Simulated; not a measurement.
Molecule: CH3N (charge 0, singlet). SMILES: C=N
Structure (B3LYP-D3(BJ)/def2-TZVP minimum search):
```
C
N 1 1.2631
H 2 1.0217 1 111.31
H 1 1.0903 2 118.89 3 -180.00
H 1 1.0949 4 116.21 2 -180.00
```
Charge 0, spin multiplicity 1.

Quantity: vertical triplet-singlet gap (E(triplet) - E(singlet); each state is the SCF solution reached for its spin), in kcal/mol. Correlated levels leave the core frozen unless marked. Open shells are spin-unrestricted. Spin-orbit coupling is left out. No relativistic terms. CBS(X,Y): correlation extrapolated as X^-3; Hartree-Fock from the larger set.

```json
[
 {"level": "HF/def2-SVPD", "program": "unnamed code", "vertical triplet-singlet gap (kcal/mol)": "85.3", "minus last row": "-21.8"},
 {"level": "B3LYP/def2-TZVPD", "program": "unnamed code", "vertical triplet-singlet gap (kcal/mol)": "99.5", "minus last row": "-7.6"},
 {"level": "CAM-B3LYP/def2-TZVPD", "program": "unnamed code", "vertical triplet-singlet gap (kcal/mol)": "99.1", "minus last row": "-8.0"},
 {"level": "RI-MP2/aug-cc-pVTZ", "program": "unnamed code", "vertical triplet-singlet gap (kcal/mol)": "111.3", "minus last row": "4.2"},
 {"level": "CCSD(T)/aug-cc-pVTZ", "program": "unnamed code", "vertical triplet-singlet gap (kcal/mol)": "106.8", "minus last row": "-0.3"},
 {"level": "CCSD(T)/def2-TZVPPD", "program": "unnamed code", "vertical triplet-singlet gap (kcal/mol)": "107.0", "minus last row": "-0.1"},
 {"level": "CCSD(T)/CBS(def2-TZVPPD,def2-QZVPPD)", "program": "unnamed code", "vertical triplet-singlet gap (kcal/mol)": "107.1", "minus last row": "0.0"}
]
```
